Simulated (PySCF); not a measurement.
Calculation: PBE-D3(BJ)/def2-TZVP // B3LYP-D3(BJ)/def2-TZVP (PySCF 2.14.0). All species are isolated molecules in the gas phase. One relaxed conformer stands for a flexible species; it need not be the lowest. Excitations are Tamm–Dancoff values on a coarser integration grid. The basis has no diffuse functions, so Rydberg states are missing or too high.

Reference species (SMILES): `CC` (neutral, multiplicity 1).

| Item | Value |
|---|---|
| T1 excitation (TDA) | 8.56 eV |
| S1 oscillator strength | 0.000 |
| HOMO–LUMO gap | 8.79 eV |
| S1–T1 gap (TDA) | 0.32 eV |

After one change: the T1 excitation (TDA) drops by 5.07 eV; the S1 oscillator strength is nearly the same; the HOMO–LUMO gap falls by 4.91 eV; the S1–T1 gap (TDA) goes up by 0.33 eV.

Question: What was changed between the two runs? The new species is one of these.
A) `CC[S@](C)=O` (C–C–S–O torsion 44°)
B) `CCC=O` (C–C–C–O torsion 124°)
C) `CCC1CC1` (C–C–C–C torsion 155°)
D) `CCC#N`

Answer: B, `CCC=O` (C–C–C–O torsion 124°)
